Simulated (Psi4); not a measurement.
# B3LYP/6-31G(d) (spherical functions) run of C2H2F4 (norflurane)

What is the vertical ionisation energy of C2H2F4 (norflurane) at B3LYP/6-31G* (spherical functions)? 

Program for the calculation: Psi4 1.11.

10 further runs of the same task are left out: 9 that didn't finish, 1 set aside as unsound or not needed.

### 1 Starting point

The species is C2H2F4 (8 atoms), meant as a singlet with charge 0. As SMILES, `FCC(F)(F)F`. Geometry: relaxed at PBE0-D4/def2-TZVP.

Bond lengths: F1–C2 1.364 Å, C2–C3 1.514 Å, C3–F4 1.332 Å, C3–F5 1.339 Å, C3–F6 1.332 Å, C2–H7 1.092 Å, C2–H8 1.092 Å. Some angles: F1–C2–C3 109.8°, C2–C3–F4 111.9°, C2–C3–F5 108.9°, C2–C3–F6 111.9°, F4–C3–F5 108.1°, F4–C3–F6 107.9°, F5–C3–F6 108.1°, F1–C2–H7 109.7°, F1–C2–H8 109.7°, C3–C2–H7 108.6°.

### 2 Energy and forces at B3LYP/6-31G(d) (spherical functions)

Contents of job.in:

```
memory 1600 MB

molecule {
  0 1
  F
  C 1 R2
  C 2 R3 1 A3
  F 3 R4 2 A4 1 D4
  F 3 R5 4 A5 2 D5
  F 3 R6 4 A6 5 D6
  H 2 R7 1 A7 3 D7
  H 2 R8 7 A8 1 D8

  R2 = 1.364178
  R3 = 1.514264
  A3 = 109.80418
  R4 = 1.33237
  A4 = 111.87985
  D4 = 60.62484
  R5 = 1.339019
  A5 = 108.10307
  D5 = -119.86914
  R6 = 1.332309
  A6 = 107.85441
  D6 = -116.66945
  R7 = 1.092479
  A7 = 109.73899
  D7 = 119.32752
  R8 = 1.092493
  A8 = 110.29873
  D8 = -121.01402
  symmetry c1
}

set {
  basis 6-31G*
  reference rks
  puream true
  e_convergence 1e-09
  d_convergence 1e-08
  scf_type pk
  dft_radial_points 99
  dft_spherical_points 590
}

e, wfn = gradient("b3lyp", return_wfn=True)
oeprop(wfn, "MAYER_INDICES", "QUADRUPOLE", "DIPOLE", title="B3LYP")
```

Run with:

```console
$ psi4 job.in job.out -n 1
```

job.out (excerpt; [...] marks lines left out):

```text
[...]
  Running in c1 symmetry.
[...]
  Nuclear repulsion =  273.039974857593165
[...]
  Multiplicity = 1
[...]
  Nalpha       = 25
  Nbeta        = 25
[...]
    Number of basis functions: 88
[...]
   @RKS iter   1:  -476.65968498089433   -2.15353e-01   6.22291e-03 DIIS/ADIIS
[...]
   @RKS iter  11:  -476.76513484695460   -1.08002e-11   4.33165e-09 DIIS
[...]
    Orbital Energies [Eh]
    ---------------------
    Doubly Occupied:
       1A    -24.730426     2A    -24.727509     3A    -24.727461
       4A    -24.697195     5A    -10.434634     6A    -10.284003
       7A     -1.320142     8A     -1.230332     9A     -1.228012
      10A     -1.215353    11A     -0.785716    12A     -0.673829
      13A     -0.598759    14A     -0.598043    15A     -0.574979
      16A     -0.513410    17A     -0.512297    18A     -0.466343
      19A     -0.465687    20A     -0.439122    21A     -0.426750
      22A     -0.425493    23A     -0.407430    24A     -0.365110
      25A     -0.354977
[...]
  @RKS Final Energy:  -476.76513484695460
   => Energetics <=
    Nuclear Repulsion Energy =            273.0399748575931653
    One-Electron Energy =               -1204.1575092134621627
    Two-Electron Energy =                 497.6388639878585423
    DFT Exchange-Correlation Energy =     -43.2864644789441257
    Empirical Dispersion Energy =           0.0000000000000000
    VV10 Nonlocal Energy =                  0.0000000000000000
    Total Energy =                       -476.7651348469545951
[...]
  -Total Gradient:
     Atom            X                  Y                   Z
    ------   -----------------  -----------------  -----------------
       1       -0.000007283871     0.000660411593     0.009632193914
       2        0.000028415637    -0.001926867780    -0.005249987736
       3       -0.000042680103    -0.004727137192     0.001999732219
       4       -0.010166844082     0.004939477591     0.004349978254
       5        0.000012133255    -0.001134109863    -0.012266515151
       6        0.010182730932     0.004946436735     0.004366693718
       7       -0.000828494991    -0.001374228133    -0.001425506036
       8        0.000822422660    -0.001376310616    -0.001420283760
[...]
 Multipole Moments:
 ------------------------------------------------------------------------------------
     Multipole            Electronic (a.u.)      Nuclear  (a.u.)        Total (a.u.)
 ------------------------------------------------------------------------------------
 L = 1.  Multiply by 2.5417464519 to convert [e a0] to [Debye]
 Dipole X            :          0.0000606           -0.0001862           -0.0001256
 Dipole Y            :         -3.3459342            3.9466939            0.6007597
 Dipole Z            :         -0.0649035            0.4029255            0.3380220
 Magnitude           :                                                    0.6893265
 L = 2.  Multiply by 1.3450342976 to convert [e a0^2] to [Debye ang]
 Quadrupole XX       :       -103.1824479           80.2847273          -22.8977207
 Quadrupole XY       :          0.0026413           -0.0022884            0.0003530
[...]
```

Run time: 46 s. Hardware: 1 thread of Intel Xeon Platinum 8259CL at 2.50GHz (Skylake/Cascade Lake), shared host; peak memory 0.83 GiB.

### 3 The doublet cation: a single-point energy at UB3LYP/6-31G(d) (spherical functions)

Contents of c2h2f4.xyz:

```xyz
8
C2H2F4
F     -0.224600    -1.506500     0.915200
C     -0.211200    -0.737800    -0.211700
C      0.211200     0.674300     0.135500
F      1.434400     0.711300     0.662400
F      0.217100     1.411800    -0.982100
F     -0.624600     1.243600     1.002900
H      0.502000    -1.148600    -0.930100
H     -1.212300    -0.705100    -0.647900
```

Contents of job.py:

```python
import psi4

psi4.set_memory('1600 MB')
psi4.set_num_threads(1)
psi4.core.set_output_file('run.log', False)

with open('c2h2f4.xyz') as f:
    atoms = ''.join(f.readlines()[2:])
mol = psi4.geometry('1 2\n' + atoms + 'symmetry c1\nno_reorient\nno_com')

options = {'basis': '6-31G*', 'reference': 'uks', 'puream': True, 'e_convergence': 1e-09, 'd_convergence': 1e-08, 'scf_type': 'pk', 'dft_radial_points': 99, 'dft_spherical_points': 590, 'maxiter': 100}
psi4.set_options(options)

E, wfn = psi4.energy('b3lyp', return_wfn=True)
print(f'total energy {E:.8f} hartree = {E * 27.211386:.5f} eV')
```

Run with:

```console
$ python job.py
```

run.log (excerpt; [...] marks lines left out):

```text
[...]
  Running in c1 symmetry.
[...]
  Nuclear repulsion =  273.039960987056872
[...]
  Multiplicity = 2
[...]
  Nalpha       = 25
  Nbeta        = 24
[...]
    Number of basis functions: 88
[...]
   @UKS iter   1:  -476.22983898928010    2.14493e-01   5.09012e-03 ADIIS/DIIS
[...]
   @UKS iter  15:  -476.30127486352563   -5.05906e-12   6.97038e-09 DIIS
[...]
   @S^2 Observed:                7.526908699E-01
[...]
    Orbital Energies [Eh]
    ---------------------
    Alpha Occupied:
       1A    -25.055900     2A    -25.013687     3A    -25.012564
       4A    -25.012522     5A    -10.742026     6A    -10.597379
       7A     -1.598463     8A     -1.552148     9A     -1.504705
      10A     -1.504482    11A     -1.099688    12A     -0.949553
      13A     -0.877710    14A     -0.874178    15A     -0.873279
      16A     -0.821436    17A     -0.808278    18A     -0.757433
      19A     -0.736536    20A     -0.735052    21A     -0.700236
      22A     -0.697482    23A     -0.673512    24A     -0.672409
      25A     -0.668084
    Alpha Virtual:
[...]
  @UKS Final Energy:  -476.30127486352563
   => Energetics <=
    Nuclear Repulsion Energy =            273.0399609870568725
    One-Electron Energy =               -1189.8206308024705322
    Two-Electron Energy =                 483.3574998606480904
    DFT Exchange-Correlation Energy =     -42.8781049087601076
    Empirical Dispersion Energy =           0.0000000000000000
    VV10 Nonlocal Energy =                  0.0000000000000000
    Total Energy =                       -476.3012748635256344
[...]
 Multipole Moments:
 ------------------------------------------------------------------------------------
     Multipole            Electronic (a.u.)      Nuclear  (a.u.)        Total (a.u.)
 ------------------------------------------------------------------------------------
 L = 1.  Multiply by 2.5417464519 to convert [e a0] to [Debye]
 Dipole X            :        -12.4701230           12.3028730           -0.1672500
 Dipole Y            :        -27.9383315           27.4144459           -0.5238856
 Dipole Z            :        -23.6975675           23.3388735           -0.3586939
 Magnitude           :                                                    0.6565745
[...]
```

Standard output:

```text
total energy -476.30127486 hartree = -12960.81784 eV
```

Wall time 45 s (1 thread of Intel Xeon Platinum 8259CL at 2.50GHz (Skylake/Cascade Lake), shared host); peak memory 0.83 GiB.

### 4 Summary of results

At B3LYP/6-31G* (spherical functions):

```
                                          quantity          value
                      singlet C2H2F4: total energy  -476.76513 Eh
                     singlet C2H2F4: dipole moment         1.75 D
                       singlet C2H2F4: HOMO energy       -9.66 eV
                       singlet C2H2F4: LUMO energy        2.11 eV
                     singlet C2H2F4: HOMO–LUMO gap       11.77 eV
          singlet C2H2F4: largest force on an atom     0.633 eV/Å
                      doublet cation: total energy  -476.30127 Eh
doublet cation: HOMO energy (highest over α and β)      -17.87 eV
 doublet cation: LUMO energy (lowest over α and β)      -15.56 eV
                              doublet cation: ⟨S²⟩          0.753
vertical ionisation energy (to the doublet cation)      12.622 eV
```

In words: The vertical ionisation energy comes to 12.62 eV (291 kcal/mol). The largest force (singlet C2H2F4) is 0.63 eV/Å: the shape isn't a stationary point for this species at this level. The negative HOMO energy of the first species, 9.66 eV, lies 2.96 eV below that difference.
